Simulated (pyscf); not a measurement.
PySCF, gas phase, ωB97X-D3(BJ)/def2-SVP geometries. MP2 and CC: frozen core, UHF for open shells. ΔMP2 is the change of the MP2 total energy from the triple- to the quadruple-zeta basis.

Task: PBE/def2-TZVP puts the barrier of H₂O + H₂N–SiH₂–OH -> HO–SiH₂–OH + NH₃ (four-centre exchange; singlet surface; H–O, N–Si broken, O–Si, H–N formed) at 13.1 kcal/mol and the reaction energy at -11.4 kcal/mol, from the separated reactants. What do PBE0-D3(BJ)/def2-TZVP, ωB97M-D3(BJ)/def2-TZVP, CCSD(T)/def2-TZVPP + ΔMP2(QZVPP) give on the same structures?

Result: PBE0-D3(BJ): ΔE‡ = 14.9 kcal/mol, ΔE = -11.0 kcal/mol; ωB97M-D3(BJ): ΔE‡ = 17.3 kcal/mol, ΔE = -11.5 kcal/mol; CCSD(T): ΔE‡ = 20.4 kcal/mol, ΔE = -10.9 kcal/mol. PBE's barrier lies under all of them, by 1.8 to 7.3 kcal/mol. Its reaction energy matches one of them and lies within 0.5 kcal/mol of the others. On the reactant side the descent ends in a complex, 4.8 kcal/mol under the separated species and 22.1 kcal/mol under the saddle at ωB97X-D3(BJ)/def2-TZVP. On the product side the descent ends in an adduct with a N–Si contact, 5.3 kcal/mol under the separated species and 33.9 kcal/mol under the saddle at ωB97X-D3(BJ)/def2-TZVP. What is counted as broken (N–Si) persists as a longer contact in the product adduct; parting that adduct is a step of its own. At ωB97X-D3(BJ)/def2-TZVP the barrier from the zero used here is 17.3 kcal/mol. One saddle was located; it need not be the lowest between these sides. The CCSD(T) − MP2 part came from the unnamed code, without density fitting, on the same reference.
